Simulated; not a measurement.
Program: an electronic-structure code.

C₄H₉O−, SMILES `CC(C)(C)[O-]`. Total charge -1; spin multiplicity 1. The structure was optimised at the PBE0-D4/def2-TZVPD level.

```xyz
14

C    -0.667    1.211   -0.426
C     0.019    0.132    0.460
C    -0.781   -1.188    0.267
C     1.436   -0.107   -0.135
O     0.072    0.499    1.740
H    -1.679    1.384   -0.045
H    -0.109    2.148   -0.331
H    -0.730    0.942   -1.492
H    -1.795   -1.042    0.655
H    -0.305   -1.975    0.860
H    -0.847   -1.523   -0.780
H     1.433   -0.413   -1.193
H     1.936   -0.883    0.455
H     2.017    0.815   -0.036
```

Q: Give the Mulliken charges with PBE, ωB97M-V, r2SCAN in def2-TZVPPD. (An estimate is asked.)

A: The calculation gave: 
```tsv
atom	PBE	ωB97M-V	r2SCAN
C1	-1.01	-1.46	-0.83
C2	1.79	1.36	2.22
C3	-1.01	-1.46	-0.83
C4	-1.01	-1.46	-0.83
O5	-0.99	-1.00	-1.08
H6	0.15	0.35	0.05
H7	0.15	0.35	0.05
H8	0.11	0.32	0.02
H9	0.15	0.35	0.05
H10	0.15	0.35	0.05
H11	0.11	0.32	0.02
H12	0.11	0.32	0.02
H13	0.15	0.35	0.05
H14	0.15	0.35	0.05
```

Wall-clock times of runs on this molecule (14 atoms): PBE0-D4/def2-TZVPPD single point, 4.8 s; B97M-V/def2-TZVPPD single point, 15 s; PBE0-D4/def2-TZVPD relaxation, 31 s; PBE0-D4/def2-TZVPD vibrational analysis, 4.9 min. They ran on 4 threads of Arm Neoverse V1. The hosts were shared with other jobs. The program was a development build.
